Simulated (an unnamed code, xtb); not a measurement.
Ranking isomers of C3H3ClO2

4 gas-phase structures of C3H3ClO2, from a drawn sample of its isomers (lower ones may exist). Each was relaxed with GFN2-xTB; where two conformers were screened, the lower at r2SCAN-D4/def2-SVP is listed:

A. `C=C(Cl)C(=O)O`, a singlet
B. `C=C(Cl)OC=O`, a singlet
C. `COC(Cl)=C=O`, a singlet
D. `O=CO/C=C\Cl`, a singlet

Make a reasoned guess at their ranking by r2SCAN-D4/def2-SVP single-point energy.

Calculated order at r2SCAN-D4/def2-SVP: A (0.0), D (14.0), B (16.7), C (45.5) kcal/mol.

Energies above the lowest of each column, in kcal/mol; the last columns are at PBE-D3(BJ)/def2-SVP geometries and were run for some of them only (a dash: not run or not comparable):

| structure | GFN2-xTB | HF/STO-3G | r2SCAN-D4/def2-SVP | PBE-D3(BJ)/def2-SVP | CCSD(T)/def2-SVP + ΔMP2/def2-TZVPP |
| --- | --- | --- | --- | --- | --- |
| A | 0.0 | 0.0 | 0.0 | 0.0 | 0.0 |
| D | 6.6 | 1.9 | 14.0 | 12.8 | 14.1 |
| B | 6.3 | 3.3 | 16.7 | 15.3 | 15.5 |
| C | 24.0 | 18.3 | 45.5 | – | – |

Every level run on A puts it lowest or level with the lowest. Flexible structures stand in one conformer each, not always the lowest. Frequencies (PBE-D3(BJ)/def2-SVP) were run for A, B, D alone. ΔMP2 is the change of the MP2 energy from the smaller to the larger basis.

Over these structures GFN2-xTB departs from r2SCAN-D4/def2-SVP by 6.1 kcal/mol on average once a common shift is removed. The r2SCAN-D4/def2-SVP energy: about 1.6 s on a shared host (unnamed code, xtb 6.7.1).

Hardware used for the timed run behind this: 2 threads of Intel Xeon at 2.7 GHz. The machine was shared with other jobs. The unnamed code was a development build.
